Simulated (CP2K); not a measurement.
**MNDOD run of SiH2 (SMILES [H][Si][H])**

Aim: the vertical ionisation energy of SiH2 at MNDOD, from 2 runs. 

The results are computed with CP2K 2026.2.

2 further runs of the same task are left out: 1 that didn't finish, 1 set aside as unsound or not needed.

## Step 1: The structure to begin with

SiH2: 3 atoms, total charge 0, spin state singlet. SMILES: `[H][Si][H]`. The coordinates come from a GFN2-xTB relaxation.

Bond lengths: Si1–H2 1.486 Å, Si1–H3 1.485 Å. Angles: H2–Si1–H3 97.1°.

## Step 2: Energy and gradient at MNDOD

The input, molecule.pdb:

```
HETATM    1 Si   MOL A   1       0.005  -0.008  -0.656  1.00  0.00          SI
HETATM    2 H    MOL A   1       1.110  -0.020   0.337  1.00  0.00           H
HETATM    3 H    MOL A   1      -1.115   0.028   0.318  1.00  0.00           H
END
```

The input, mol.inp:

```
&GLOBAL
  PROJECT mol
  RUN_TYPE ENERGY_FORCE
  PRINT_LEVEL MEDIUM
&END GLOBAL
&FORCE_EVAL
  METHOD QUICKSTEP
  &DFT
    ! Quickstep
    &QS
      METHOD MNDOD
      EPS_DEFAULT 1.0E-10
      &SE
        &COULOMB
          CUTOFF [angstrom] 50
          RC_RANGE [angstrom] 0
        &END COULOMB
        &EXCHANGE
          CUTOFF [angstrom] 50
          RC_RANGE [angstrom] 0
        &END EXCHANGE
      &END SE
    &END QS
    &POISSON
      PERIODIC NONE
      POISSON_SOLVER ANALYTIC
    &END POISSON
    &SCF
      SCF_GUESS ATOMIC
      EPS_SCF 1.0E-07
      MAX_SCF 150
      &DIAGONALIZATION
        ALGORITHM STANDARD
      &END DIAGONALIZATION
      &MIXING
        METHOD DIRECT_P_MIXING
        ALPHA 0.4
      &END MIXING
    &END SCF
    &PRINT
      &MOMENTS
        PERIODIC F
        REFERENCE COM
        MAX_MOMENT 1
      &END MOMENTS
      &MO ON
        ENERGIES T
        OCCUPATION_NUMBERS T
        NDIGITS 6
        &EACH
          QS_SCF 0
        &END EACH
        ADD_LAST NUMERIC
      &END MO
      &HIRSHFELD OFF
      &END HIRSHFELD
    &END PRINT
  &END DFT
  &SUBSYS
    &CELL
      ABC 10.2 8 9
      PERIODIC NONE
    &END CELL
    &TOPOLOGY
      COORD_FILE_NAME molecule.pdb
      COORD_FILE_FORMAT PDB
      CONN_FILE_FORMAT OFF
      &CENTER_COORDINATES
      &END CENTER_COORDINATES
    &END TOPOLOGY
  &END SUBSYS
  &PRINT
    &FORCES ON
    &END FORCES
  &END PRINT
&END FORCE_EVAL
```

On the command line:

```bash
OMP_NUM_THREADS=1 cp2k.psmp mol.inp > mol.out
```

Standard output (excerpt; [...] marks lines left out):

```text
CP2K| version string:                                       CP2K version 2026.2
[...]
 GLOBAL| Method name                                                        CP2K
[...]
 GLOBAL| Run type                                                   ENERGY_FORCE
[...]
                             - Atoms:                                          3
[...]
                             - Spherical basis functions:                     11
[...]
 Number of electrons:                                                          6
[...]
     1 P_Mix/Diag. 0.40E+00    0.0     0.99955292        -2.9725529313 -2.97E+00
[...]
    21 DIIS/Diag.  0.34E-07    0.0     0.00000002        -4.1180353871 -1.42E-14
  *** SCF run converged in    21 steps ***
  Core-core repulsion energy [eV]:                             71.98281187753950
  Core Hamiltonian energy [eV]:                              -151.62379753042859
  Two-electron integral energy [eV]:                          -64.83291200139253
  Electronic energy [eV]:                                    -184.04025353112488
  Total energy [eV]:                                         -112.05744165358534
  Atomic reference energy [eV]:                               114.84332784625417
  Heat of formation [kcal/mol]:                                64.24406689031187
[...]
 SE_DIPOLE| Moment [Debye]         -0.00552117       0.01197629       0.98509411
 SE_DIPOLE| Derivative [a.u.]       0.00000000       0.00000000       0.00000000
 ENERGY| Total FORCE_EVAL ( QS ) energy [hartree]             -4.118035387111939
 FORCES| Atomic forces [hartree/bohr]
 FORCES|   Atom     x               y               z               |f|
 FORCES|      1  2.35438581E-05  2.97967416E-04  2.47986963E-02   2.48004975E-02
 FORCES|      2 -1.12313774E-02  9.19258549E-05 -1.25891541E-02   1.68712503E-02
 FORCES|      3  1.12078335E-02 -3.89893271E-04 -1.22095422E-02   1.65783132E-02
 FORCES| Sum     5.55111512E-17  0.00000000E+00 -5.55111512E-17
 FORCES| Total atomic force                                       7.85046229E-17
[...]
```

Run time: 1.1 s. Hardware: 1 thread of Intel Xeon Platinum 8259CL at 2.50GHz (Skylake/Cascade Lake), shared host; peak memory 0.19 GiB.

## Step 3: The doublet cation

molecule.pdb is that of step 2.

The input, qs.inp:

```
&GLOBAL
    PROJECT qs
    RUN_TYPE ENERGY_FORCE
    PRINT_LEVEL MEDIUM
&END

&FORCE_EVAL
    METHOD Quickstep
    &DFT
        CHARGE 1
        MULTIPLICITY 2
        LSD T
        # Quickstep
        &QS
            METHOD MNDOD
            EPS_DEFAULT 1.0E-10
            &SE
                &COULOMB
                    CUTOFF [angstrom] 50
                    RC_RANGE [angstrom] 0
                &END
                &EXCHANGE
                    CUTOFF [angstrom] 50
                    RC_RANGE [angstrom] 0
                &END
            &END
        &END
        &POISSON
            PERIODIC NONE
            POISSON_SOLVER ANALYTIC
        &END
        # SCF settings
        &SCF
            SCF_GUESS ATOMIC
            EPS_SCF 1.0E-07
            MAX_SCF 30
            &OT
                MINIMIZER DIIS
                PRECONDITIONER FULL_SINGLE_INVERSE
            &END
            &OUTER_SCF
                EPS_SCF 1.0E-07
                MAX_SCF 8
            &END
        &END
        &PRINT
            &MOMENTS
                PERIODIC F
                REFERENCE COM
                MAX_MOMENT 1
            &END
            &MO_CUBES
                NLUMO 5
                NHOMO -1
                WRITE_CUBE F
            &END
            &HIRSHFELD OFF
            &END
        &END
    &END
    # structure
    &SUBSYS
        &CELL
            ABC 10.2 8 9
            PERIODIC NONE
        &END
        &TOPOLOGY
            COORD_FILE_NAME molecule.pdb
            COORD_FILE_FORMAT PDB
            CONN_FILE_FORMAT OFF
            &CENTER_COORDINATES
            &END
        &END
    &END
    # extra output
    &PRINT
        &FORCES ON
        &END
    &END
&END
```

On the command line:

```bash
OMP_NUM_THREADS=1 cp2k.psmp -i qs.inp > qs.out 2>&1
```

Standard output (excerpt; [...] marks lines left out):

```text
CP2K| version string:                                       CP2K version 2026.2
[...]
 GLOBAL| Method name                                                        CP2K
[...]
 GLOBAL| Run type                                                   ENERGY_FORCE
[...]
                             - Atoms:                                          3
[...]
                             - Spherical basis functions:                     11
[...]
 Number of electrons:                                                          3
[...]
     1 OT DIIS     0.80E-01    0.0     0.12478294        -3.4438637114 -3.44E+00
[...]
     3 OT DIIS     0.80E-01    0.0     0.00000007        -3.8028543670 -4.40E-13
  *** SCF run converged in     3 steps ***
  Core-core repulsion energy [eV]:                             71.98281187753950
  Core Hamiltonian energy [eV]:                              -124.93490673533886
  Two-electron integral energy [eV]:                         -101.05767014707317
  Electronic energy [eV]:                                    -175.46374180887543
  Total energy [eV]:                                         -103.48092993133592
  Atomic reference energy [eV]:                               114.84332784625417
  Heat of formation [kcal/mol]:                               262.02314136208622
[...]
 SE_DIPOLE| Moment [Debye]         -0.01885342       0.02994725       2.45420007
 SE_DIPOLE| Derivative [a.u.]       0.00000000       0.00000000       0.00000000
 *** WARNING in qs_scf_post_se.F:140 :: Printing of MO cube files not ***
 *** implemented for Semi-Empirical method.                           ***
 ENERGY| Total FORCE_EVAL ( QS ) energy [hartree]             -3.802854367011796
 FORCES| Atomic forces [hartree/bohr]
 FORCES|   Atom     x               y               z               |f|
 FORCES|      1 -3.45214711E-04  8.37949020E-04  6.89985344E-02   6.90044860E-02
 FORCES|      2 -1.18388467E-02 -1.60809167E-04 -3.46818353E-02   3.66471534E-02
 FORCES|      3  1.21840614E-02 -6.77139853E-04 -3.43166991E-02   3.64217752E-02
 FORCES| Sum     0.00000000E+00  1.30104261E-18 -1.38777878E-17
 FORCES| Total atomic force                                       1.39386408E-17
[...]
```

It took 1.8 s on 1 thread of Intel Xeon Platinum 8259CL at 2.50GHz (Skylake/Cascade Lake), shared host; peak memory 0.19 GiB.

## Step 4: Outcome

At MNDOD:

| quantity | value |
| --- | --- |
| singlet SiH2: total energy | -4.11804 Eh |
| singlet SiH2: dipole moment | 0.99 D |
| singlet SiH2: HOMO energy | -8.64 eV |
| singlet SiH2: heat of formation at this unrelaxed shape | 64.2 kcal/mol |
| singlet SiH2: largest force on an atom | 1.275 eV/Å |
| doublet cation: total energy | -3.80285 Eh |
| doublet cation: heat of formation at this unrelaxed shape | 262.0 kcal/mol |
| doublet cation: largest force on an atom | 3.548 eV/Å |
| vertical ionisation energy (to the doublet cation) | 8.577 eV |

What this shows: The vertical ionisation energy comes to 8.58 eV (828 kJ/mol). The largest force (singlet SiH2) is 1.28 eV/Å: the shape isn't a stationary point for this species at this level.
